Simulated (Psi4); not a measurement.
# M06-2X/cc-pVDZ (sweep point 1) run of CH3Cl (chloromethane)

Aim: the vertical electron affinity of CH3Cl (chloromethane) at M06-2X/cc-pVDZ (sweep point 1), from 2 runs. 

Program for the calculation: Psi4 1.11.

3 further runs of the same task are left out: 2 that didn't finish, 1 set aside as unsound or not needed.

### Step 1. The structure to begin with

The species is CH3Cl (5 atoms), meant as a singlet with charge 0. SMILES: `CCl`. Geometry: relaxed at PBE0-D4/def2-TZVP.

Bond lengths: C1–Cl2 1.773 Å, C1–H3 1.087 Å, C1–H4 1.088 Å, C1–H5 1.088 Å. Angles: Cl2–C1–H3 108.7°, Cl2–C1–H4 108.7°, Cl2–C1–H5 108.6°, H3–C1–H4 110.3°, H3–C1–H5 110.3°, H4–C1–H5 110.3°.

### Step 2. The energy at M06-2X/cc-pVDZ (sweep point 1)

input.in reads:

```
memory 1600 mb

molecule mol {
  0 1
  C     -0.120900     0.010000     0.051300
  Cl     1.469400    -0.290800    -0.672500
  H     -0.284800    -0.715400     0.844700
  H     -0.880000    -0.097100    -0.720100
  H     -0.133800     1.019700     0.455100
  symmetry c1
}

set basis cc-pVDZ
set puream true
set scf_type pk
set dft_radial_points 99
set dft_spherical_points 590

energy("m06-2x")
```

Launch:

```
$ psi4 -n 1 input.in input.out
```

input.out:

```text
[...]
  Running in c1 symmetry.
[...]
  Nuclear repulsion =   51.538287153676670
[...]
  Multiplicity = 1
[...]
  Nalpha       = 13
  Nbeta        = 13
[...]
    Number of basis functions: 47
[...]
   @RKS iter   1:  -500.00915690698162   -2.34596e-01   6.98115e-03 DIIS/ADIIS
[...]
   @RKS iter   7:  -500.06721067176284   -2.89138e-08   6.32093e-07 DIIS
[...]
    Orbital Energies [Eh]
    ---------------------
    Doubly Occupied:
       1A   -102.646904     2A    -10.602302     3A     -9.792368
       4A     -7.514042     5A     -7.506768     6A     -7.506768
       7A     -0.949010     8A     -0.762045     9A     -0.516362
      10A     -0.516337    11A     -0.468662    12A     -0.354000
      13A     -0.353995
[...]
  @RKS Final Energy:  -500.06721067176284
   => Energetics <=
    Nuclear Repulsion Energy =             51.5382871536766700
    One-Electron Energy =                -790.8535220489832227
    Two-Electron Energy =                 255.7558002206139918
    DFT Exchange-Correlation Energy =     -16.5077759970703362
    Empirical Dispersion Energy =           0.0000000000000000
    VV10 Nonlocal Energy =                  0.0000000000000000
    Total Energy =                       -500.0672106717628367
[...]
 Multipole Moments:
 ------------------------------------------------------------------------------------
     Multipole            Electronic (a.u.)      Nuclear  (a.u.)        Total (a.u.)
 ------------------------------------------------------------------------------------
 L = 1.  Multiply by 2.5417464519 to convert [e a0] to [Debye]
 Dipole X            :          3.7257776           -4.4075765           -0.6817989
 Dipole Y            :         -0.7048559            0.8338383            0.1289823
 Dipole Z            :         -1.6955940            2.0058950            0.3103010
 Magnitude           :                                                    0.7601137
[...]
```

Wall time 21 s (1 thread of Intel Xeon at 2.50GHz (Skylake/Cascade Lake), shared host); peak memory 1.3 GiB.

### Step 3. The doublet anion

job.inp reads:

```
memory 1600 MB

molecule {
  -1 2
  C     -0.120900     0.010000     0.051300
  Cl     1.469400    -0.290800    -0.672500
  H     -0.284800    -0.715400     0.844700
  H     -0.880000    -0.097100    -0.720100
  H     -0.133800     1.019700     0.455100
  units angstrom
  symmetry c1
}

set {
  basis cc-pVDZ
  reference uks
  puream true
  scf_type pk
  dft_radial_points 99
  dft_spherical_points 590
  maxiter 150
}

e_tot = energy("m06-2x")
```

Launch:

```
$ psi4 -n 1 job.inp job.out
```

job.out:

```text
[...]
  Running in c1 symmetry.
[...]
  Nuclear repulsion =   51.538287153676670
[...]
  Multiplicity = 2
[...]
  Nalpha       = 14
  Nbeta        = 13
[...]
    Number of basis functions: 47
[...]
   @UKS iter   1:  -499.71982933906520    5.47317e-02   1.27832e-02 ADIIS/DIIS
[...]
   @UKS iter  13:  -499.94317769401397   -2.79530e-08   4.20195e-07 DIIS
[...]
   @S^2 Observed:                7.506684060E-01
[...]
    Orbital Energies [Eh]
    ---------------------
    Alpha Occupied:
       1A   -102.413194     2A    -10.331300     3A     -9.556315
       4A     -7.278382     5A     -7.271543     6A     -7.271543
       7A     -0.714063     8A     -0.525800     9A     -0.270733
      10A     -0.270709    11A     -0.239781    12A     -0.127371
      13A     -0.127364    14A      0.159567
    Alpha Virtual:
      15A      0.325135    16A      0.343933    17A      0.343938
      18A      0.660442    19A      0.674652    20A      0.674663
      21A      0.770240    22A      0.832377    23A      0.832377
      24A      0.905781    25A      0.905815    26A      0.916053
[...]
  @UKS Final Energy:  -499.94317769401397
   => Energetics <=
    Nuclear Repulsion Energy =             51.5382871536766700
    One-Electron Energy =                -796.9308619725238714
    Two-Electron Energy =                 262.0790964920435044
    DFT Exchange-Correlation Energy =     -16.6296993672103035
    Empirical Dispersion Energy =           0.0000000000000000
    VV10 Nonlocal Energy =                  0.0000000000000000
    Total Energy =                       -499.9431776940139684
[...]
 Multipole Moments:
 ------------------------------------------------------------------------------------
     Multipole            Electronic (a.u.)      Nuclear  (a.u.)        Total (a.u.)
 ------------------------------------------------------------------------------------
 L = 1.  Multiply by 2.5417464519 to convert [e a0] to [Debye]
 Dipole X            :          5.6239325           -4.4075765            1.2163560
 Dipole Y            :         -1.0639536            0.8338383           -0.2301153
 Dipole Z            :         -2.5593444            2.0058950           -0.5534494
 Magnitude           :                                                    1.3560167
[...]
```

Run time: 41 s. Hardware: 1 thread of Intel Xeon at 2.50GHz (Skylake/Cascade Lake), shared host; peak memory 1.3 GiB.

### Step 4. Outcome

Level: M06-2X/cc-pVDZ (sweep point 1).

```
                                         quantity          value
                      singlet CH3Cl: total energy  -500.06721 Eh
                     singlet CH3Cl: dipole moment         1.93 D
                       singlet CH3Cl: HOMO energy       -9.63 eV
                       singlet CH3Cl: LUMO energy        2.21 eV
                     singlet CH3Cl: HOMO–LUMO gap       11.84 eV
                      doublet anion: total energy  -499.94318 Eh
doublet anion: HOMO energy (highest over α and β)        4.34 eV
 doublet anion: LUMO energy (lowest over α and β)        7.25 eV
                              doublet anion: ⟨S²⟩          0.751
vertical electron affinity (to the doublet anion)      -3.375 eV
```

In words: The anion lies 3.38 eV (78 kcal/mol) above the neutral: the electron isn't bound at this level, and such a value depends on the basis. Without diffuse functions anions come out too high. The HOMO (doublet anion) lies at positive energy, 4.34 eV; only total energies tell whether the electron is bound.
